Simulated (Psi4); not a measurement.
**CAM-B3LYP/cc-pCVTZ (sweep point 4) run of HOCN (cyanic acid)**

What is the vertical singlet–triplet gap of HOCN (cyanic acid) at CAM-B3LYP/cc-pCVTZ (sweep point 4)? The job is set up through a Python script.

The results are computed with Psi4 1.11.

## 1. The system as given

The species is HOCN (4 atoms), meant as a singlet with charge 0. SMILES: `N#CO`. Geometry: relaxed at PBE0-D4/def2-TZVP.

Bond lengths: N1–C2 1.153 Å, C2–O3 1.290 Å, O3–H4 0.966 Å. Angles: N1–C2–O3 176.9°, C2–O3–H4 110.5°.

## 2. A single-point energy at CAM-B3LYP/cc-pCVTZ (sweep point 4)

The input, calc.py:

```python
import psi4

psi4.set_memory(1600000000)
psi4.set_num_threads(1)
psi4.core.set_output_file('psi4.out', False)

m = psi4.geometry("""
0 1
N     -1.343020    -0.163260     0.884430
C     -0.431900     0.072570     0.218870
O      0.558270     0.398850    -0.541130
H      1.216640    -0.308160    -0.562170
symmetry c1
""")

options = {'basis': 'cc-pCVTZ', 'reference': 'rks', 'puream': True, 'scf_type': 'pk', 'dft_radial_points': 99, 'dft_spherical_points': 590}
psi4.set_options(options)

energy_value, wavefunction = psi4.energy('CAM-B3LYP', return_wfn=True)
print(f'total energy {energy_value:.8f} hartree = {energy_value * 27.211386:.5f} eV')
for k, v in sorted(psi4.core.scalar_variables().items()):
    print(f'{k:45s} {v:18.10f}')
```

Started as:

```bash
$ python calc.py
```

psi4.out, cut to the lines that bear on the results:

```text
[...]
  Running in c1 symmetry.
[...]
  Nuclear repulsion =   58.447671376980438
[...]
  Multiplicity = 1
[...]
  Nalpha       = 11
  Nbeta        = 11
[...]
    Number of basis functions: 143
[...]
   @RKS iter   1:  -168.43825315665359   -4.28793e-01   5.10391e-03 DIIS/ADIIS
[...]
   @RKS iter   8:  -168.64153444322881   -1.31322e-07   5.37758e-07 DIIS
[...]
    Orbital Energies [Eh]
    ---------------------
    Doubly Occupied:
       1A    -19.315268     2A    -14.391975     3A    -10.348910
       4A     -1.236368     5A     -0.995939     6A     -0.752976
       7A     -0.590437     8A     -0.550719     9A     -0.447121
      10A     -0.405521    11A     -0.382402
[...]
  @RKS Final Energy:  -168.64153444322881
   => Energetics <=
    Nuclear Repulsion Energy =             58.4476713769804377
    One-Electron Energy =                -344.6565683703339573
    Two-Electron Energy =                 133.1459708103597848
    DFT Exchange-Correlation Energy =     -15.5786082602351001
    Empirical Dispersion Energy =           0.0000000000000000
    VV10 Nonlocal Energy =                  0.0000000000000000
    Total Energy =                       -168.6415344432288066
[...]
 Multipole Moments:
 ------------------------------------------------------------------------------------
     Multipole            Electronic (a.u.)      Nuclear  (a.u.)        Total (a.u.)
 ------------------------------------------------------------------------------------
 L = 1.  Multiply by 2.5417464519 to convert [e a0] to [Debye]
 Dipole X            :         -0.0583023            1.4493108            1.3910086
 Dipole Y            :          0.1236382           -0.3881500           -0.2645119
 Dipole Z            :         -0.0301210           -0.6586406           -0.6887616
 Magnitude           :                                                    1.5745679
[...]
```

The script printed:

```text
total energy -168.64153444 hartree = -4588.96989 eV
CURRENT ENERGY                                   -168.6415344432
CURRENT REFERENCE ENERGY                         -168.6415344432
DD SOLVATION ENERGY                                 0.0000000000
DFT FUNCTIONAL TOTAL ENERGY                      -168.6415344432
DFT TOTAL ENERGY                                 -168.6415344432
DFT VV10 ENERGY                                     0.0000000000
DFT XC ENERGY                                     -15.5786082602
GRID ELECTRONS ALPHA                               11.0000000119
GRID ELECTRONS BETA                                11.0000000119
GRID ELECTRONS TOTAL                               22.0000000237
NUCLEAR REPULSION ENERGY                           58.4476713770
ONE-ELECTRON ENERGY                              -344.6565683703
PCM POLARIZATION ENERGY                             0.0000000000
PE ENERGY                                           0.0000000000
SCF ITERATION ENERGY                             -168.6415344432
SCF ITERATIONS                                      8.0000000000
SCF TOTAL ENERGY                                 -168.6415344432
TWO-ELECTRON ENERGY                               133.1459708104
XC GRID RADIAL POINTS                              99.0000000000
XC GRID SPHERICAL POINTS                          590.0000000000
XC GRID TOTAL POINTS                           223983.0000000000
```

It took 41 s on 1 thread of Intel Xeon at 2.70GHz, shared host; peak memory 1.1 GiB.

## 3. The triplet at the same level

The input, job.py:

```python
import psi4

psi4.set_memory(1600000000)
psi4.set_num_threads(1)
psi4.core.set_output_file('psi4.out', False)

mol = psi4.geometry("""
0 3
N     -1.343020    -0.163260     0.884430
C     -0.431900     0.072570     0.218870
O      0.558270     0.398850    -0.541130
H      1.216640    -0.308160    -0.562170
units angstrom
symmetry c1
""")

psi4.set_options({
    'basis': 'cc-pCVTZ',
    'reference': 'uks',
    'puream': True,
    'scf_type': 'pk',
    'dft_radial_points': 99,
    'dft_spherical_points': 590,
    'maxiter': 100,
})

e_tot = psi4.energy("cam-b3lyp")
print(f'cam-b3lyp energy: {e_tot:.10f} Eh')
```

Started as:

```bash
$ python job.py
```

psi4.out, cut to the lines that bear on the results:

```text
[...]
  Running in c1 symmetry.
[...]
  Nuclear repulsion =   58.447671376980438
[...]
  Multiplicity = 3
[...]
  Nalpha       = 12
  Nbeta        = 10
[...]
    Number of basis functions: 143
[...]
   @UKS iter   1:  -168.18979028356654   -1.80330e-01   4.37356e-03 DIIS/ADIIS
[...]
   @UKS iter  31:  -168.38567913438220   -1.25823e-07   3.39964e-07 DIIS
[...]
   @S^2 Observed:                2.014958925E+00
[...]
    Orbital Energies [Eh]
    ---------------------
    Alpha Occupied:
       1A    -19.385132     2A    -14.515272     3A    -10.446213
       4A     -1.298682     5A     -1.126281     6A     -0.798179
       7A     -0.650371     8A     -0.637491     9A     -0.557050
      10A     -0.508112    11A     -0.499000    12A     -0.144090
    Alpha Virtual:
      13A      0.023220    14A      0.023261    15A      0.096733
      16A      0.243346    17A      0.277719    18A      0.291173
      19A      0.326678    20A      0.386437    21A      0.438648
      22A      0.478779    23A      0.498283    24A      0.559541
      25A      0.563965    26A      0.597039    27A      0.670637
[...]
  @UKS Final Energy:  -168.38567913438220
   => Energetics <=
    Nuclear Repulsion Energy =             58.4476713769804377
    One-Electron Energy =                -342.8329547521374252
    Two-Electron Energy =                 131.5001752330713316
    DFT Exchange-Correlation Energy =     -15.5005709922965469
    Empirical Dispersion Energy =           0.0000000000000000
    VV10 Nonlocal Energy =                  0.0000000000000000
    Total Energy =                       -168.3856791343822010
[...]
 Multipole Moments:
 ------------------------------------------------------------------------------------
     Multipole            Electronic (a.u.)      Nuclear  (a.u.)        Total (a.u.)
 ------------------------------------------------------------------------------------
 L = 1.  Multiply by 2.5417464519 to convert [e a0] to [Debye]
 Dipole X            :         -1.7367977            1.4493108           -0.2874869
 Dipole Y            :          0.6261762           -0.3881500            0.2380262
 Dipole Z            :          0.7047846           -0.6586406            0.0461440
 Magnitude           :                                                    0.3760777
[...]
```

Standard output:

```text
cam-b3lyp energy: -168.3856791344 Eh
```

It took 2.4 min on 1 thread of Intel Xeon at 2.70GHz, shared host; peak memory 1.1 GiB.

## 4. Results

At CAM-B3LYP/cc-pCVTZ (sweep point 4):

```
                                        quantity          value
                           singlet: total energy  -168.64153 Eh
                          singlet: dipole moment         4.00 D
                            singlet: HOMO energy      -10.41 eV
                            singlet: LUMO energy        0.55 eV
                          singlet: HOMO–LUMO gap       10.95 eV
                           triplet: total energy  -168.38568 Eh
                          triplet: dipole moment         0.96 D
     triplet: HOMO energy (highest over α and β)       -3.92 eV
                                   triplet: ⟨S²⟩          2.015
vertical energy of the triplet above the singlet       6.962 eV
```

What this shows: At this shape the triplet lies 6.96 eV (672 kJ/mol) above the singlet.
